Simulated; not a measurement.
# BH2O2: harmonic frequencies at the relaxed geometry

At which frequencies does BH2O2 vibrate? Wanted for BH2O2: harmonic frequencies at the relaxed geometry.

Program: the Python package of the program. Level of theory: B3LYP/6-31G*. These are calculated values, not measurements.

**1. Starting point**

Bond lengths: O1–B2 1.440 Å, B2–O3 1.430 Å, O1–H4 1.027 Å, O3–H5 1.011 Å. Angles: O1–B2–O3 117.1°, B2–O1–H4 101.5°, B2–O3–H5 106.3°.

No structure file is read: the coordinates are typed or built in the script.

**2. Script**

The input, bh2o2.py:

```python
"""Vibrations and zero-point energy of BH2O2."""

import itertools

import dft as az
from ase.data import atomic_numbers, covalent_radii
import numpy as np

BASIS = "6-31G*"
XC = "b3lyp"

molecule = (
    az.Crystal.molecule()
    .atom("O", (-1.2236, -0.3527, -0.2499))
    .atom("B", (-0.2889, 0.4031, 0.5425))
    .atom("O", (0.9801, -0.2014, 0.805))
    .atom("H", (-1.0123, -0.0138, -1.1959))
    .atom("H", (1.5945, 0.0912, 0.0568))
)

base = molecule.calculation().basis(gaussian=BASIS).functional(XC).spin("collinear", total=1)
symbols = [site.symbol for site in molecule.cartesian_sites]
start = np.array([site.position_ang for site in molecule.cartesian_sites], dtype=float)
def progress(event):
    if event["event"] == "relax_step":
        row = event["data"]
        print(f"step {row['step']:3d}  E = {row['lagrangian_ev']:.6f} eV  largest force component {row['allowed_force_max_ev_ang']:.4f} eV/A")


rep = base.relax(force_tolerance=0.003).session().plan().execute(on_event=progress).report
end = np.array(rep["positions_ang"])

# pairs closer than 1.2 times the sum of covalent radii, before or after
radius = [covalent_radii[atomic_numbers[s]] for s in symbols]
span = lambda where, i, j: np.linalg.norm(where[i] - where[j])
bonded = [(i, j) for i, j in itertools.combinations(range(len(symbols)), 2) if min(span(start, i, j), span(end, i, j)) < 1.2 * (radius[i] + radius[j])]
print("pair        before    after (A)")
for i, j in bonded:
    print(f"{symbols[i]}{i}-{symbols[j]}{j}".ljust(10), f"{span(start, i, j):8.4f} {span(end, i, j):8.4f}")
for first, second in list(itertools.combinations(bonded, 2)):
    shared = set(first) & set(second)
    if shared and symbols[(j := shared.pop())] != "H":
        i, k = sorted((set(first) | set(second)) - {j})
        u, v = end[i] - end[j], end[k] - end[j]
        angle = np.degrees(np.arccos(np.clip(u @ v / np.linalg.norm(u) / np.linalg.norm(v), -1, 1)))
        print(f"final angle {symbols[i]}{i}-{symbols[j]}{j}-{symbols[k]}{k}: {angle:.2f} deg")

# frequencies need a stationary point, so they are taken at the relaxed geometry
minimum = az.Crystal.molecule()
for symbol, place in zip(symbols, end):
    minimum = minimum.atom(symbol, place.tolist())
vibrating = (
    minimum.calculation()
    .basis(gaussian=BASIS)  # the orbital basis, by name
    .functional(XC)
    .spin("collinear", total=1)  # two spin channels
    .phonons(temperatures=(100, 500, 100))
)
vib = vibrating.run(threads=1).report["vibrations"]
sums = vib["harmonic_sums"]
modes = [m["omega_inv_cm"] for m in sums["modes_at_gamma"] if m["rigid_motion"] == "no"]
for number, w in enumerate(modes, start=1):
    print(f"mode {number:2d} {w:9.1f} 1/cm {w / 8065.544 * 1000:8.2f} meV")
print("imaginary modes:", sum(w < 0 for w in modes), " zero-point energy:", round(sums["zero_point_energy_ev"], 4), "eV")
print("T (K)   F_vib (eV)   S_vib (meV/K)   C_vib (meV/K)")
for row in zip(sums["temperatures_k"], sums["vibrational_free_energy_ev"], vib["entropy_ev_per_k"], vib["heat_capacity_ev_per_k"]):
    print(f"{row[0]:6.1f} {row[1]:11.4f} {1000 * row[2]:13.4f} {1000 * row[3]:15.4f}")
```

**3. The input behind the calls**

The engine receives this input (first run):

```yaml
crystal:
  periodic: [false, false, false]
  atoms:
    - { symbol: O, position_ang: [-1.2236, -0.3527, -0.2499] }
    - { symbol: B, position_ang: [-0.2889, 0.4031, 0.5425] }
    - { symbol: O, position_ang: [0.9801, -0.2014, 0.805] }
    - { symbol: H, position_ang: [-1.0123, -0.0138, -1.1959] }
    - { symbol: H, position_ang: [1.5945, 0.0912, 0.0568] }
basis:
  gaussian:
    orbitals: "6-31G*"
hamiltonian:
  xc: b3lyp
magnetization:
  spin_polarized: true
  initial_magnetization: 1.0
relax:
  f_tol: 0.003
```

**4. Running it**

On the command line:

```bash
$ python bh2o2.py
```

What it wrote:

```text
step   1  E = -4801.936857 eV  largest force component 2.6854 eV/A
step   2  E = -4802.202977 eV  largest force component 1.2259 eV/A
step   3  E = -4802.478920 eV  largest force component 1.3365 eV/A
step   4  E = -4802.814877 eV  largest force component 1.2157 eV/A
step   5  E = -4803.074639 eV  largest force component 0.7657 eV/A
step   6  E = -4803.180738 eV  largest force component 0.1744 eV/A
step   7  E = -4803.182708 eV  largest force component 0.0535 eV/A
step   8  E = -4803.182908 eV  largest force component 0.0042 eV/A
step   9  E = -4803.182909 eV  largest force component 0.0004 eV/A
pair        before    after (A)
O0-B1        1.4397   1.3585
O0-H3        1.0268   0.9659
B1-O2        1.4299   1.3585
O2-H4        1.0114   0.9659
final angle B1-O0-H3: 111.78 deg
final angle O0-B1-O2: 119.73 deg
final angle B1-O2-H4: 111.78 deg
mode  1     431.3 1/cm    53.47 meV
mode  2     474.6 1/cm    58.84 meV
mode  3     543.4 1/cm    67.38 meV
mode  4     959.6 1/cm   118.97 meV
mode  5     973.1 1/cm   120.65 meV
mode  6    1242.6 1/cm   154.06 meV
mode  7    1451.0 1/cm   179.90 meV
mode  8    3823.5 1/cm   474.05 meV
mode  9    3827.0 1/cm   474.49 meV
imaginary modes: 0  zero-point energy: 0.8509 eV
T (K)   F_vib (eV)   S_vib (meV/K)   C_vib (meV/K)
 100.0      0.8509        0.0023          0.0132
 200.0      0.8492        0.0395          0.1129
 300.0      0.8420        0.1054          0.2169
 400.0      0.8278        0.1802          0.3037
 500.0      0.8060        0.2555          0.3711
```

Run time: 45 s. Hardware: 1 thread of Arm Neoverse V1, shared host; peak memory 0.19 GiB.

**5. What changed from run to run**

The engine's inputs for the other runs:

Run 2, against run 1:

```diff
@@ -4,5 +4,5 @@
-    - { symbol: O, position_ang: [-1.2236, -0.3527, -0.2499] }
-    - { symbol: B, position_ang: [-0.2889, 0.4031, 0.5425] }
-    - { symbol: O, position_ang: [0.9801, -0.2014, 0.805] }
-    - { symbol: H, position_ang: [-1.0123, -0.0138, -1.1959] }
-    - { symbol: H, position_ang: [1.5945, 0.0912, 0.0568] }
+    - { symbol: O, position_ang: [-1.1306736366335133, -0.367945541571113, -0.3164115382546118] }
+    - { symbol: B, position_ang: [0.07767052217485095, 0.23599480270418682, -0.1726178974357777] }
+    - { symbol: O, position_ang: [0.9854498231828673, -0.2729340892345798, 0.7005645945952839] }
+    - { symbol: H, position_ang: [-1.6840421210598104, 0.08741216143338874, -0.9640178167916031] }
+    - { symbol: H, position_ang: [1.801395412335605, 0.2438726666681171, 0.7109826578867089] }
@@ -17,2 +17,5 @@
-relax:
-  f_tol: 0.003
+phonons:
+  temperatures:
+    t_min: 100.0
+    t_max: 500.0
+    t_step: 100.0
```

**6. Run by run**

From the records of these 2 runs:

| run | kind of run | energy from run 2 (eV) | <S²> | SCF cycles in all | CPU time (s) |
| --- | --- | --- | --- | --- | --- |
| 1 | relaxation | 0.0000 | 0.75 | 89 | 15 |
| 2 | phonons | 0.0000 | 0.75 | 195 | 29 |

**7. How the relaxation of run 1 went**

Step by step:

```csv
step,energy from step 1 (eV),largest force component (eV/Å)
1,0.0000,2.6854
2,-0.2661,1.2259
3,-0.5421,1.3365
4,-0.8780,1.2157
5,-1.1378,0.7657
6,-1.2439,0.1744
7,-1.2459,0.0535
8,-1.2461,0.0042
9,-1.2461,0.0004
```

Step 1 is the start.

Before: Bond lengths: O1–B2 1.440 Å, B2–O3 1.430 Å, O1–H4 1.027 Å, O3–H5 1.011 Å. Angles: O1–B2–O3 117.1°, B2–O1–H4 101.5°, B2–O3–H5 106.3°.

After: Bond lengths: O1–B2 1.358 Å, B2–O3 1.358 Å, O1–H4 0.966 Å, O3–H5 0.966 Å. Angles: O1–B2–O3 119.7°, B2–O1–H4 111.8°, B2–O3–H5 111.8°.

**8. Vibrations**

Frequencies (cm⁻¹; negative: imaginary): 431, 475, 543, 960, 973, 1243, 1451, 3823, 3827.

**9. What came out**

| quantity | value |
| --- | --- |
| runs compared | 2 |
| moves of the relaxation of run 1 | 8 |
| energy gained in run 1 | 1.246 eV |
| last largest force component of run 1 | 0.0004 eV/Å |
| highest frequency | 3827 cm⁻¹ |
| imaginary modes | 0 |
| zero-point energy | 0.851 eV |

In words: Run 1: The relaxation took 8 moves; the largest shift is 0.821 Å, of atom 2 (B). So large a move can change the bonding: the results belong to the relaxed structure. All frequencies are real, so the geometry is a minimum. The values are harmonic; measured fundamentals also hold anharmonic shifts, mostly downward for stretches. The frequencies are harmonic and unscaled, in a modest basis. 
